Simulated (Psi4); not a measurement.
# CHFO (formyl fluoride) at CCSD/def2-TZVPP

Aim: the vertical ionisation energy of CHFO (formyl fluoride) at CCSD/def2-TZVPP, from 2 runs. 

Program for the calculation: Psi4 1.11.

1 further run of the same task is left out (set aside as unsound or not needed).

## Step 1: Starting point

CHFO: 4 atoms, total charge 0, spin state singlet. SMILES: `O=CF`. Geometry: relaxed at PBE0-D4/def2-TZVP.

Bond lengths: O1–C2 1.174 Å, C2–F3 1.336 Å, C2–H4 1.097 Å. Angles: O1–C2–F3 122.9°, O1–C2–H4 127.8°, F3–C2–H4 109.3°.

## Step 2: A single-point energy at CCSD/def2-TZVPP

Contents of calc.inp:

```
memory 2.2 GB

molecule {
  0 1
  O
  C 1 1.173986
  F 2 1.335797 1 122.88018
  H 2 1.097018 1 127.78898 3 179.99978
  symmetry c1
}

set basis def2-TZVPP
set puream true
set e_convergence 1e-09
set d_convergence 1e-08
set scf_type pk
set num_frozen_docc 3

energy('ccsd')
```

Command:

```sh
$ psi4 calc.inp calc.out -n 1
```

calc.out:

```text
[...]
  Running in c1 symmetry.
[...]
  Nuclear repulsion =   67.665483232900357
[...]
  Multiplicity = 1
[...]
  Nalpha       = 12
  Nbeta        = 12
[...]
    Number of basis functions: 107
[...]
   @RHF iter   1:  -212.75593013872617   -6.54888e-01   4.53748e-03 DIIS/ADIIS
[...]
   @RHF iter  12:  -212.84395899210512   -2.13163e-12   2.89937e-09 DIIS
[...]
    Orbital Energies [Eh]
    ---------------------
    Doubly Occupied:
       1A    -26.343930     2A    -20.598431     3A    -11.433355
       4A     -1.673029     5A     -1.450004     6A     -0.913355
       7A     -0.796715     8A     -0.733374     9A     -0.731378
      10A     -0.641103    11A     -0.559394    12A     -0.513090
[...]
  @RHF Final Energy:  -212.84395899210512
   => Energetics <=
    Nuclear Repulsion Energy =             67.6654832329003568
    One-Electron Energy =                -428.2445703938658426
    Two-Electron Energy =                 147.7351281688603990
    Total Energy =                       -212.8439589921051152
[...]
 Multipole Moments:
 ------------------------------------------------------------------------------------
     Multipole            Electronic (a.u.)      Nuclear  (a.u.)        Total (a.u.)
 ------------------------------------------------------------------------------------
 L = 1.  Multiply by 2.5417464519 to convert [e a0] to [Debye]
 Dipole X            :         -0.0000025            0.0000031            0.0000007
 Dipole Y            :         -1.2838433            1.8705401            0.5866968
 Dipole Z            :          0.8252362           -0.0596724            0.7655638
 Magnitude           :                                                    0.9645211
[...]
      * MP2 total energy                      = -213.478042073155649
[...]
      * CCSD total energy                     = -213.481203765454325
[...]
```

Wall time 24 s (1 thread of Intel Xeon 6975P-C (Granite Rapids), shared host); peak memory 1.4 GiB.

## Step 3: The doublet cation

Contents of job.in:

```
memory 2200 MB

molecule m {
  1 2
  O     -1.68060903     0.38017510     1.56420190
  C     -0.08768329     0.12759431     0.04085588
  F      1.10586773    -2.06322188    -0.34359000
  H      0.66242460     1.55547137    -1.26148667
  units au
  symmetry c1
  no_reorient
  no_com
}

set {
  basis           def2-TZVPP
  reference       uhf
  puream          true
  e_convergence   1e-09
  d_convergence   1e-08
  scf_type        pk
  num_frozen_docc 3
  maxiter         100
}

energy('ccsd')
print_variables()
```

Command:

```sh
$ psi4 job.in job.out -n 1
```

job.out:

```text
[...]
  Running in c1 symmetry.
[...]
  Nuclear repulsion =   67.665503844173571
[...]
  Multiplicity = 2
[...]
  Nalpha       = 12
  Nbeta        = 11
[...]
    Number of basis functions: 107
[...]
   @UHF iter   1:  -212.26581796247308   -1.64774e-01   4.32415e-03 DIIS/ADIIS
[...]
   @UHF iter  19:  -212.43558754389943   -1.47793e-11   6.61321e-09 DIIS
[...]
   @S^2 Observed:                7.706518852E-01
[...]
    Orbital Energies [Eh]
    ---------------------
    Alpha Occupied:
       1A    -26.671235     2A    -21.089287     3A    -11.792049
       4A     -2.001695     5A     -1.921119     6A     -1.256527
       7A     -1.187897     8A     -1.135951     9A     -1.071874
      10A     -1.006685    11A     -0.975016    12A     -0.947914
    Alpha Virtual:
      13A     -0.197832    14A     -0.059111    15A     -0.042170
      16A     -0.009341    17A      0.067438    18A      0.118825
      19A      0.170634    20A      0.262075    21A      0.287379
      22A      0.351725    23A      0.362941    24A      0.384983
      25A      0.450311    26A      0.456540    27A      0.525445
[...]
  @UHF Final Energy:  -212.43558754389943
   => Energetics <=
    Nuclear Repulsion Energy =             67.6655038441735712
    One-Electron Energy =                -419.5312498418240921
    Two-Electron Energy =                 139.4301584537510621
    Total Energy =                       -212.4355875438994303
  UHF NO Occupations:
  HONO-2 :   10  A 1.9969980
  HONO-1 :   11  A 1.9952798
[...]
 Multipole Moments:
 ------------------------------------------------------------------------------------
     Multipole            Electronic (a.u.)      Nuclear  (a.u.)        Total (a.u.)
 ------------------------------------------------------------------------------------
 L = 1.  Multiply by 2.5417464519 to convert [e a0] to [Debye]
 Dipole X            :          3.1407158           -3.3557378           -0.2150220
 Dipole Y            :         13.7576680          -13.2065589            0.5511091
 Dipole Z            :         -8.3948557            8.4049538            0.0100982
 Magnitude           :                                                    0.5916567
[...]
      * MP2 total energy                      = -213.001351117716695
[...]
      * CCSD total energy                     = -213.021771870797267
[...]
```

Run time: 89 s. Hardware: 1 thread of Intel Xeon 6975P-C (Granite Rapids), shared host; peak memory 1.5 GiB.

## Step 4: Results

At CCSD/def2-TZVPP, 3 core orbitals frozen:

| quantity | value |
| --- | --- |
| singlet CHFO: total energy | -213.48120 Eh |
| singlet CHFO: HOMO energy (Hartree–Fock orbitals) | -13.96 eV |
| singlet CHFO: LUMO energy (Hartree–Fock orbitals) | 3.49 eV |
| singlet CHFO: HOMO–LUMO gap (Hartree–Fock orbitals) | 17.46 eV |
| singlet CHFO: correlation energy (3 core orbitals frozen) | -637.2 mEh |
| singlet CHFO: T1 diagnostic | 0.016 |
| doublet cation: total energy | -213.02177 Eh |
| doublet cation: HOMO energy (Hartree–Fock orbitals) (highest over α and β) | -25.50 eV |
| doublet cation: LUMO energy (Hartree–Fock orbitals) (lowest over α and β) | -8.74 eV |
| doublet cation: correlation energy (3 core orbitals frozen) | -586.2 mEh |
| doublet cation: ⟨S²⟩ of the reference determinant | 0.771 |
| doublet cation: T1 diagnostic | 0.037 |
| vertical ionisation energy (to the doublet cation) | 12.502 eV |

Removing an electron at fixed nuclei costs 12.50 eV (288 kcal/mol).
